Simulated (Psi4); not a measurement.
# U-wB97X/cc-pVTZ run of PH2 (SMILES [PH2])

Aim: the vertical doublet–quartet gap of PH2 at U-wB97X/cc-pVTZ, from 2 runs. 

Program for the calculation: Psi4 1.11.

1 further run of the same task is left out (set aside as unsound or not needed).

### 1 The system as given

The species is PH2 (3 atoms), meant as a doublet with charge 0. SMILES: `[PH2]`. The coordinates come from a PBE0-D4/def2-TZVP relaxation.

Bond lengths: P1–H2 1.424 Å, P1–H3 1.424 Å. Angles: H2–P1–H3 91.5°.

### 2 The energy at U-wB97X/cc-pVTZ

Input file h2p.py:

```python
import psi4

psi4.set_memory('1600 MB')
psi4.set_num_threads(1)
psi4.set_output_file('h2p.out', False)

molecule = psi4.geometry("""
0 2
P      0.99348572    -0.58462457     0.48794618
H      0.21663820     1.98702812     0.33400909
H     -1.21012392    -1.40240355    -0.82197417
units bohr
symmetry c1
no_reorient
no_com
""")

options = {'basis': 'cc-pVTZ', 'reference': 'uks', 'puream': True, 'e_convergence': 1e-09, 'd_convergence': 1e-08, 'scf_type': 'pk', 'dft_radial_points': 99, 'dft_spherical_points': 590, 'maxiter': 100}
psi4.set_options(options)

e_tot, wfn = psi4.energy('wb97x', molecule=molecule, return_wfn=True)
print('E =', round(e_tot, 9))
for k, v in sorted(psi4.core.scalar_variables().items()):
    print(f'{k:45s} {v:18.10f}')
```

Started as:

```sh
$ python h2p.py
```

h2p.out, cut to the lines that bear on the results:

```text
[...]
  Running in c1 symmetry.
[...]
  Nuclear repulsion =   11.408385686419805
[...]
  Multiplicity = 2
[...]
  Nalpha       = 9
  Nbeta        = 8
[...]
    Number of basis functions: 62
[...]
   @UKS iter   1:  -342.48970902233185   -4.19174e-01   3.41205e-03 DIIS/ADIIS
[...]
   @UKS iter  11:  -342.50956805823597   -2.27374e-12   3.27909e-09 DIIS
[...]
   @S^2 Observed:                7.554630238E-01
[...]
    Orbital Energies [Eh]
    ---------------------
    Alpha Occupied:
       1A    -77.092871     2A     -6.662435     3A     -4.826814
       4A     -4.821404     5A     -4.817832     6A     -0.765559
       7A     -0.490743     8A     -0.411353     9A     -0.348475
    Alpha Virtual:
      10A      0.107602    11A      0.116996    12A      0.275841
      13A      0.277512    14A      0.343841    15A      0.346275
      16A      0.352275    17A      0.363429    18A      0.367319
      19A      0.445800    20A      0.509784    21A      0.611232
      22A      0.689231    23A      0.879704    24A      0.918000
      25A      0.948544    26A      0.994592    27A      1.146682
[...]
  @UKS Final Energy:  -342.50956805823597
   => Energetics <=
    Nuclear Repulsion Energy =             11.4083856864198054
    One-Electron Energy =                -495.5944450034081115
    Two-Electron Energy =                 159.6560425973245287
    DFT Exchange-Correlation Energy =     -17.9795513385722217
    Empirical Dispersion Energy =           0.0000000000000000
    VV10 Nonlocal Energy =                  0.0000000000000000
    Total Energy =                       -342.5095680582359705
[...]
 Multipole Moments:
 ------------------------------------------------------------------------------------
     Multipole            Electronic (a.u.)      Nuclear  (a.u.)        Total (a.u.)
 ------------------------------------------------------------------------------------
 L = 1.  Multiply by 2.5417464519 to convert [e a0] to [Debye]
 Dipole X            :        -14.1207894           13.9088001           -0.2119893
 Dipole Y            :          8.3094889           -8.1847440            0.1247450
 Dipole Z            :         -6.9353468            6.8312276           -0.1041192
 Magnitude           :                                                    0.2670985
[...]
```

Standard output:

```text
E = -342.509568058
CURRENT ENERGY                                   -342.5095680582
CURRENT REFERENCE ENERGY                         -342.5095680582
DD SOLVATION ENERGY                                 0.0000000000
DFT FUNCTIONAL TOTAL ENERGY                      -342.5095680582
DFT TOTAL ENERGY                                 -342.5095680582
DFT VV10 ENERGY                                     0.0000000000
DFT XC ENERGY                                     -17.9795513386
GRID ELECTRONS ALPHA                                9.0000000493
GRID ELECTRONS BETA                                 8.0000000511
GRID ELECTRONS TOTAL                               17.0000001004
NUCLEAR REPULSION ENERGY                           11.4083856864
ONE-ELECTRON ENERGY                              -495.5944450034
PCM POLARIZATION ENERGY                             0.0000000000
PE ENERGY                                           0.0000000000
SCF ITERATION ENERGY                             -342.5095680582
SCF ITERATIONS                                     11.0000000000
SCF TOTAL ENERGY                                 -342.5095680582
TWO-ELECTRON ENERGY                               159.6560425973
XC GRID RADIAL POINTS                              99.0000000000
XC GRID SPHERICAL POINTS                          590.0000000000
XC GRID TOTAL POINTS                           167702.0000000000
```

Wall time 14 s (1 thread of Intel Xeon at 2.70GHz, shared host); peak memory 0.74 GiB.

### 3 The quartet: energy and gradient at U-wB97X/cc-pVTZ

Input file h2p.py:

```python
import psi4

psi4.set_memory('1600 MB')
psi4.set_num_threads(1)
psi4.set_output_file('run.log', False)

molecule = psi4.geometry("""
0 4
P      0.99348572    -0.58462457     0.48794618
H      0.21663820     1.98702812     0.33400909
H     -1.21012392    -1.40240355    -0.82197417
units au
symmetry c1
""")

psi4.set_options({
    'reference': 'uks',
    'puream': True,
    'e_convergence': 1e-09,
    'd_convergence': 1e-08,
    'scf_type': 'pk',
    'dft_radial_points': 99,
    'dft_spherical_points': 590,
    'maxiter': 100,
})

energy_value, wavefunction = psi4.gradient("wb97x/cc-pVTZ", return_wfn=True)
print('gradient / Eh bohr^-1')
print(energy_value.np.round(6))
print(f'energy = {wavefunction.energy():.10f} Eh')
```

Started as:

```sh
$ python h2p.py
```

run.log, cut to the lines that bear on the results:

```text
[...]
  Running in c1 symmetry.
[...]
  Nuclear repulsion =   11.408385686419805
[...]
  Multiplicity = 4
[...]
  Nalpha       = 10
  Nbeta        = 7
[...]
    Number of basis functions: 62
[...]
   @UKS iter   1:  -342.25889420423135   -1.88359e-01   2.74037e-03 DIIS/ADIIS
[...]
   @UKS iter  10:  -342.27435724448134   -1.74509e-11   8.68886e-09 DIIS
[...]
   @S^2 Observed:                3.753684118E+00
[...]
  @UKS Final Energy:  -342.27435724448134
   => Energetics <=
    Nuclear Repulsion Energy =             11.4083856864198054
    One-Electron Energy =                -494.7134459990055575
    Two-Electron Energy =                 159.0096303889037586
    DFT Exchange-Correlation Energy =     -17.9789273207993823
    Empirical Dispersion Energy =           0.0000000000000000
    VV10 Nonlocal Energy =                  0.0000000000000000
    Total Energy =                       -342.2743572444813367
[...]
 Multipole Moments:
 ------------------------------------------------------------------------------------
     Multipole            Electronic (a.u.)      Nuclear  (a.u.)        Total (a.u.)
 ------------------------------------------------------------------------------------
 L = 1.  Multiply by 2.5417464519 to convert [e a0] to [Debye]
 Dipole X            :          1.5830603           -1.5940472           -0.0109869
 Dipole Y            :         -0.8409004            0.8467280            0.0058275
 Dipole Z            :          0.0000000            0.0000000            0.0000000
 Magnitude           :                                                    0.0124367
[...]
  -Total Gradient:
     Atom            X                  Y                   Z
    ------   -----------------  -----------------  -----------------
       1       -0.040266004263     0.021389301603    -0.000000000000
       2        0.006248334831    -0.036845503312    -0.000000000000
       3        0.034026600245     0.015451459941     0.000000000000
[...]
```

Standard output:

```text
gradient / Eh bohr^-1
[[-0.040266  0.021389 -0.      ]
 [ 0.006248 -0.036846 -0.      ]
 [ 0.034027  0.015451  0.      ]]
energy = -342.2743572445 Eh
```

Wall time 21 s (1 thread of Intel Xeon at 2.70GHz, shared host); peak memory 0.74 GiB.

### 4 Results

At U-wB97X/cc-pVTZ:

| quantity | value |
| --- | --- |
| doublet: total energy | -342.50957 Eh |
| doublet: dipole moment | 0.68 D |
| doublet: HOMO energy (highest over α and β) | -9.48 eV |
| doublet: LUMO energy (lowest over α and β) | -1.22 eV |
| doublet: ⟨S²⟩ | 0.755 |
| quartet: total energy | -342.27436 Eh |
| quartet: dipole moment | 0.03 D |
| quartet: HOMO energy (highest over α and β) | -4.38 eV |
| quartet: LUMO energy (lowest over α and β) | -3.89 eV |
| quartet: ⟨S²⟩ | 3.754 |
| quartet: largest force on an atom | 2.345 eV/Å |
| vertical energy of the quartet above the doublet | 6.400 eV |

At this shape the quartet lies 6.40 eV (618 kJ/mol) above the doublet.
